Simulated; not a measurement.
Write a Python script for the program through its Python package that makes vertical energies of changing the electron count of CHF3, SMILES FC(F)F. Level of theory (for the species named): MP2, aug-cc-pVDZ basis, multiplicity 1.

```tsv
atom	x (Å)	y (Å)	z (Å)
F	-0.6677	-0.3324	1.0751
C	0.0190	0.0546	0.0068
F	1.0424	-0.7749	-0.1574
F	-0.7713	-0.0388	-1.0564
H	0.3776	1.0915	0.1320
```

The script, `ip_chf3.py`:
```python
from dataclasses import dataclass

import dft


@dataclass(frozen=True)
class RunConfig:
    basis_set: str = 'aug-cc-pVDZ'
    level: str = 'mp2'


cfg = RunConfig()


def total_energy(molecule, charge=0, unpaired=0):
    calc = molecule.calculation().basis(gaussian=cfg.basis_set).correlation(cfg.level, electrons='valence')
    if charge:
        calc = calc.charge(charge)
    if unpaired:
        calc = calc.spin('collinear', total=unpaired)
    return calc.run(threads=1, backend='cpu').report['free_energy_ev']


def main() -> None:
    geometry_ang = [
        ('F', (-0.66767, -0.33239, 1.07506)),
        ('C', (0.01895, 0.05461, 0.0068)),
        ('F', (1.04242, -0.77493, -0.15742)),
        ('F', (-0.77127, -0.03877, -1.05639)),
        ('H', (0.37757, 1.09149, 0.13195)),
    ]
    system = dft.Crystal.molecule()
    for symbol, xyz in geometry_ang:
        system = system.atom(symbol, xyz)

    parent = total_energy(system, 0, 0)
    cation = total_energy(system, 1, 1)
    print(f'E(N)   = {parent:.5f} eV')
    print(f'E(N-1) = {cation:.5f} eV  (1 unpaired)')
    print(f'vertical ionisation energy {cation - parent:.3f} eV')


if __name__ == '__main__':
    main()
```

```console
$ python ip_chf3.py
E(N)   = -9185.47756 eV
E(N-1) = -9169.49315 eV  (1 unpaired)
vertical ionisation energy 15.984 eV
```

At this unrelaxed geometry removing an electron costs 15.98 eV.

Caveats:
- The settings weren't tested for convergence.
- The geometry is a force-field or estimated start, not a minimum of this method, and the basis set is short of its limit. All parts are taken at fixed geometry, without zero-point energy. At an unrelaxed start these energies can be a whole eV from those at the minimum, and a small affinity can change sign.
- Finished in 18 s on 1 thread of Arm Neoverse V1, with other jobs on the host, peak memory 0.26 GiB.
